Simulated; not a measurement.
**Interaction energy ladder**

The pair of HF (SMILES F, atoms 1–2) and CH₂F₂ (SMILES FCF, atoms 3–7), both closed shells, in one local arrangement (a lower one may exist), relaxed at PBE0-D4/def2-TZVP:

```
atom    x (Å)    y (Å)    z (Å)
  F1   0.3004   0.4456  -2.3534
  H2  -0.3619   0.2549  -1.7335
  F3   0.2426  -1.3935   1.1083
  C4   0.0632  -0.0874   0.8535
  F5  -0.9897   0.0343  -0.0167
  H6  -0.2077   0.4301   1.7757
  H7   0.9532   0.3161   0.3662
```

Computed with an electronic-structure code (basis: def2-TZVPPD, with def2-QZVPPD for the basis limit); correlated methods freeze the cores. B3LYP uses VWN-RPA correlation. Extrapolation: Hartree–Fock as exp(−7.88 √X), correlation as X^−2.97. Interaction energies count from these two fragments, frozen as in the pair, with the counterpoise correction; negative means bound.

Question: What is the interaction energy by CCSD(T) at an estimated basis limit (MP2 extrapolated from triple and quadruple zeta, plus CCSD(T) − MP2 in triple zeta)? (Judge from chemistry; the value comes from the calculation.)

Answer: By the calculation: -4.16 kcal/mol. Hartree–Fock alone gives -2.90 kcal/mol at the basis limit. It counts from the two fragments frozen as in the pair.

The same quantity by other methods in triple zeta, and each one's difference from that estimate:
| method | E_int (kcal/mol) | difference |
| --- | --- | --- |
| PBE-D4 | -4.12 | 0.04 |
| revPBE-D4 | -3.15 | 1.00 |
| BLYP-D4 | -3.74 | 0.41 |
| r2SCAN-D4 | -4.51 | -0.35 |
| B97M-V | -4.26 | -0.10 |
| PBE0-D4 | -4.16 | 0.00 |
| B3LYP-D4 | -4.14 | 0.02 |
| HSE06-D4 | -4.15 | 0.01 |
| wB97X-V | -4.16 | 0.00 |
| wB97M-V | -4.16 | 0.00 |
| B2PLYP | -3.72 | 0.44 |
| HF | -2.87 | 1.29 |
| MP2 | -3.61 | 0.55 |
| CCSD | -3.56 | 0.60 |
| CCSD(T) | -3.74 | 0.42 |
Differences are method less estimate.

Question: Which atoms make the shortest contact between the fragments?

Answer: H2 and F5, 1.84 Å apart.

Basis-set superposition shift (counterpoise-corrected less uncorrected): CCSD(T) 0.57; MP2 0.54; HF 0.05; PBE0-D4 0.06; wB97M-V 0.06 kcal/mol.

No T1 diagnostic of these runs exceeds 0.012.

For scale, one of the runs: CCSD(T)/def2-TZVPPD, 208 basis functions, launched by `dft run in.yaml --threads 4 --pin off --events-out ev --progress --plain --max-ram 9574MiB`. Hardware: 4 CPU threads of an Arm Neoverse V1, shared host. Wall time 72 s; peak host memory 3.1 GiB.
